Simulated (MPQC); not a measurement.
# BHCl2 (SMILES ClBCl) at 3 levels

We compute a comparison of 3 runs (HF/6-31G*, MP2/DZ (Dunning), MP2/cc-pVDZ) of BHCl2. 

The results are computed with MPQC 2.3.1.

7 further runs of the same task are left out: 4 that didn't finish, 3 set aside as unsound or not needed.

**1. Starting point**

The species is BHCl2 (4 atoms), meant as a singlet with charge 0. SMILES: `ClBCl`. The shape is that of a GFN2-xTB optimisation.

Bond lengths: Cl1–B2 1.701 Å, B2–Cl3 1.701 Å, B2–H4 1.174 Å. Angles: Cl1–B2–Cl3 120.2°, Cl1–B2–H4 119.9°, Cl3–B2–H4 119.8°.

**2. The energy at HF/6-31G(d) (Cartesian functions) (run 1)**

Input file job.in:

```
% BCl2H RHF
memory: 1000000000
method: RHF
checkpoint: no
multiplicity: 1
basis: 6-31G*
symmetry: c1
optimize: no
molecule: (bohr)
  Cl    -2.82920347    -1.26441575    -0.03034900
  B      0.01919962     0.22230738    -0.10429398
  Cl     2.58661932    -1.13122785     1.27520609
  H      0.22338453     2.17333622    -1.14056310
```

Command:

```bash
$ mpqc job.in > job.out
```

Output:

```text
MPQC: Massively Parallel Quantum Chemistry
[...]
      CLSCF::init: total charge = 0
[...]
      nbasis = 24
[...]
      iter     1 energy = -933.6480600616 delta = 5.20522e-01
[...]
  LUMO is    21   A =   0.086167
  total scf energy = -944.3042180063
Value of the MolecularEnergy: -944.3042180063
[...]
      symmetry = c1
[...]
```

Run time: 1.8 s. Hardware: 1 thread of Intel Xeon at 2.50GHz (Skylake/Cascade Lake), shared host; peak memory 0.14 GiB.

**3. Energy and forces at MP2/DZ (Dunning) (Cartesian functions) (run 2)**

Input file run.in:

```
molecule<Molecule>: (
  symmetry = c1
  unit = angstrom
  { atoms geometry } = {
    Cl [ -1.497150      -0.669100      -0.016060 ]
    B  [ 0.010160       0.117640      -0.055190 ]
    Cl [ 1.368780      -0.598620       0.674810 ]
    H  [ 0.118210       1.150080      -0.603560 ]
  }
)
basis<GaussianBasisSet>: (
  name = "DZ (Dunning)"
  molecule = $:molecule
  puream = no
)
mpqc: (
  checkpoint = no
  savestate = no
  restart = no
  do_energy = yes
  do_gradient = yes
  optimize = no
  mole<MBPT2>: (
    molecule = $:molecule
    basis = $:basis
    memory = 1000000000
    method = mp
    nfzc = 0
    reference<CLHF>: (
      molecule = $:molecule
      basis = $:basis
      total_charge = 0
      memory = 1000000000
      print_evals = yes
      maxiter = 100
      guess_wavefunction<CLHF>: (
        molecule = $:molecule
        total_charge = 0
        memory = 1000000000
        value_accuracy = 1e-3
        basis<GaussianBasisSet>: (
          name = "STO-2G"
          molecule = $:molecule
        )
      )
    )
  )
)
```

Command:

```bash
$ mpqc run.in > run.out
```

Output:

```text
MPQC: Massively Parallel Quantum Chemistry
[...]
      CLSCF::init: total charge = 0
[...]
      nbasis = 24
[...]
      iter     1 energy = -908.3346074437 delta = 5.25539e-01
[...]
  LUMO is    21   A =   0.071360
  total scf energy = -944.2178730952
[...]
  MP2 correlation energy [au]:         -0.285106804158
  MP2 energy [au]:                   -944.502979899358
[...]
Value of the MolecularEnergy: -944.5029798994
  Gradient of the MolecularEnergy:
      1    0.0539087596
      2    0.0223800837
      3    0.0011995019
      4   -0.0039662974
      5   -0.0367889304
      6    0.0203292811
      7   -0.0496293925
      8    0.0199820882
      9   -0.0238404273
     10   -0.0003130696
     11   -0.0055732416
     12    0.0023116442
[...]
        symmetry = c1
[...]
```

It took 16 s on 1 thread of Intel Xeon at 2.50GHz (Skylake/Cascade Lake), shared host; peak memory 0.15 GiB.

**4. Energy and forces at MP2/cc-pVDZ (run 3)**

Input file input.in:

```
molecule<Molecule>: (
  symmetry = c1
  unit = bohr
  { atoms geometry } = {
    Cl [ -2.82920347 -1.26441575 -0.03034900 ]
    B  [ 0.01919962 0.22230738 -0.10429398 ]
    Cl [ 2.58661932 -1.13122785 1.27520609 ]
    H  [ 0.22338453 2.17333622 -1.14056310 ]
  }
)
basis<GaussianBasisSet>: (
  name = "cc-pVDZ"
  molecule = $:molecule
  puream = yes
)
mpqc: (
  checkpoint = no
  savestate = no
  restart = no
  do_energy = yes
  do_gradient = yes
  optimize = no
  mole<MBPT2>: (
    molecule = $:molecule
    basis = $:basis
    memory = 1000000000
    method = mp
    nfzc = 0
    reference<CLHF>: (
      molecule = $:molecule
      basis = $:basis
      total_charge = 0
      memory = 1000000000
      print_evals = yes
      maxiter = 80
      guess_wavefunction<ExtendedHuckelWfn>: (
        molecule = $:molecule
        total_charge = 0
        multiplicity = 1
        basis<GaussianBasisSet>: (
          name = "STO-3G"
          molecule = $:molecule
        )
      )
    )
  )
)
```

Command:

```bash
$ mpqc input.in > input.out
```

Output:

```text
MPQC: Massively Parallel Quantum Chemistry
[...]
  CLSCF::init: total charge = 0
[...]
  nbasis = 55
[...]
  iter     1 energy = -942.4874957330 delta = 1.90628e-01
[...]
  LUMO is    21   A =   0.085224
  total scf energy = -944.3504199737
[...]
  MP2 correlation energy [au]:         -0.368042781796
  MP2 energy [au]:                   -944.718462755478
[...]
Value of the MolecularEnergy: -944.7184627555
  Gradient of the MolecularEnergy:
      1    0.0273117845
      2    0.0116511867
      3    0.0001914809
      4   -0.0013988062
      5   -0.0110073465
      6    0.0070429343
      7   -0.0250163173
      8    0.0105045605
      9   -0.0124992607
     10   -0.0008966610
     11   -0.0111484007
     12    0.0052648455
[...]
        symmetry = c1
[...]
```

It took 58 s on 1 thread of Intel Xeon at 2.50GHz (Skylake/Cascade Lake), shared host; peak memory 0.17 GiB.

**5. Overview of the runs**

```csv
run,level,task,starting guess,energy (Eh),HOMO energy (eV),LUMO energy (eV),HOMO–LUMO gap (eV),wall time
1,HF/6-31G* (Cartesian functions),energy,program's own,-944.304218,-12.63,2.34,14.98,1.8 s
2,MP2/DZ (Dunning) (Cartesian functions),gradient,STO-2G,-944.502980,-12.71,1.94,14.65,16 s
3,MP2/cc-pVDZ,gradient,huckel STO-3G,-944.718463,-12.56,2.32,14.87,58 s
```

**6. Summary of results**

| quantity | value |
| --- | --- |
| run 3: total energy | -944.71846 Eh |
| run 3: HOMO energy (Hartree–Fock orbitals) | -12.56 eV |
| run 3: LUMO energy (Hartree–Fock orbitals) | 2.32 eV |
| run 3: HOMO–LUMO gap (Hartree–Fock orbitals) | 14.87 eV |
| run 3: correlation energy | -368.0 mEh |
| run 3: largest force on an atom | 1.536 eV/Å |

All runs together took 76 s, the longest 58 s.
